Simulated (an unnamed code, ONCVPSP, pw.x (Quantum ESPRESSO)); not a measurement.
# Equation-of-state test of one ONCV potential (silicon)

ONCVPSP 4.0.1.1 (patched build) input, shortened (lines: element, Z, core and valence counts, functional; n l f; lmax; l rc ep ncon nbas qcut; lloc lpopt rc5 dvloc0; l nproj debl; icmod fcfact rcfact), PBE, scalar-relativistic:

```
  Si 14.00    3    2        4      upf
    1    0    2.00
    2    0    2.00
    2    1    6.00
    3    0    1.50
    3    1    2.50
    2
    0    1.55    0.00    4    8    5.10
    1    2.40    0.00    5   10    2.70
    2    2.25    0.12    4    8    4.50
    0    5    1.55    0.00
    0    0    3.60
    1    2    0.60
    2    2    0.70
    1    0.45    0.00
```

Atomic tests: cutoffs needed: 8.1 Ha and 11 Ha (the cutoffs (Ha) at which the residual kinetic energy of the hardest occupied pseudo-wave falls to 1 and 0.1 mHa per electron); ghost test: no bound ghost flagged; no localised positive-energy state flagged; largest excitation error: +5.9 meV (all-electron minus pseudo) for 3s2 3p0, out of 4 test configurations.

Crystal test: diamond Si in pw.x 7.5, no spin, 8³ k-points, Fermi–Dirac smearing 0.01 Ry, cutoffs 50/200 Ry. The reference is all-electron LAPW (unnamed code) with the same functional, mesh and smearing; V0 and B0 come from Birch–Murnaghan fits to the pressures at five volumes. Errors are pseudo minus all-electron; Δ is the rms difference of the E(V) curves that follow from these fits, minima aligned, over ±6 % about the mean V0. Mesh and smearing are coarse, so the numbers serve the comparison and aren't converged zero-temperature values; the lattice is a test structure that the element need not adopt.

```csv
V (Å³/atom),P all-electron (GPa),P pseudo (GPa)
19.440,5.01,4.68
19.951,2.31,2.02
20.463,-0.05,-0.30
20.975,-2.12,-2.34
21.486,-3.93,-4.13
```

All-electron: a0 = 5.469 Å (V0 = 20.45 Å³/atom), B0 = 88.5 GPa.

Pseudopotential: mean pressure error (GPa): -0.26; a0 (Å): 5.464; a0 error (%): -0.10; B0 error (%): -0.3; Δ (meV/atom): 1.2. The largest radius (2.40 bohr) exceeds half the bond length (2.24 bohr), so the spheres overlap, which is one possible source of error among others.

Q: At the middle volume, how do free energy and pressure move when the wave cutoff is lowered (ecutrho kept at four times it)?

A:

```
cutoff (Ry)  shift of F (meV/atom)  shift of P (GPa)
         22                   +2.4             -0.02
         30                   +0.8             +0.03
         40                   -0.4             +0.05
```

The run at the middle volume (29 k-points, 7 iterations) took about 15 s on one core of a shared host (Neoverse-N1, 64 threads, 124 GiB, load 57).
